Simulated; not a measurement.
The input, for the program:

```yaml
crystal:
  periodic: [false, false, false]
  atoms:
    - {symbol: Na, position_ang: [0.000000, 0.000000, -2.901791]}
    - {symbol: Mg, position_ang: [0.000000, 0.000000, 0.473225]}
    - {symbol: H, position_ang: [0.000000, 0.000000, 2.428566]}
basis:
  gaussian: {orbitals: def2-SVP}
correlation: {method: sc_nevpt2, electrons: all, active_space: {window: {electrons: 2, orbitals: 7}}}
output: {forces: true}
```

```sh
$ dft run in.yaml --threads 1 --pin off --events-out ev --progress --plain --max-ram 2393MiB
```

Output:

```
330 factors; integrals over basis functions are off by at most 5.4e-4 eV
mean field evaluation 1: about -9846.5643 eV, gradient 7.6e0 eV
mean field evaluation 2: about -9846.5744 eV, gradient 7.7e0 eV
mean field evaluation 4: about -9847.2538 eV, gradient 5.8e-1 eV
mean field evaluation 8: about -9847.2587 eV, gradient 9.2e-5 eV
mean field -9847.25870700 eV, -361.8800827707 hartree, gradient 5.6e-7 eV, S^2 0.000000; 0 other end points of the search recorded, 0 dependent functions left out; unrestricted orbitals would lower it
reference -9847.25870700 eV, -361.8800827707 hartree; 12, 12 occupied and 26, 26 virtual orbitals, 330 factors
state -9847.99094396 eV, -361.9069919827 hartree
state -9847.99094396 eV, -361.9069919827 hartree; corrected -9848.86128937 eV, -361.9389765866 hartree
the calculation of the forces begins
Total energy: -9848.86128937 eV, -361.9389765866 hartree
Atom 0 at     0.000000     0.000000    -2.901791 Å, force     0.000000     0.000000     0.430405 eV/Å
Atom 1 at     0.000000     0.000000     0.473225 Å, force    -0.000000    -0.000000     0.830100 eV/Å
Atom 2 at     0.000000     0.000000     2.428566 Å, force     0.000000     0.000000    -1.260504 eV/Å
Dipole moment:     0.000000     0.000000    -1.662037 e Å
```

Natural occupations: 1.8634 0.0435 0.0427 0.0404 0.0097 0.0002 0.0002.

Forces (eV/Å):
```
Na   0.000  0.000  0.430
Mg   0.000  0.000  0.830
H    0.000  0.000 -1.261
```

Ran on 1 thread of Arm Neoverse V2, shared host: 2.7 s wall, 0.08 GiB peak host memory.
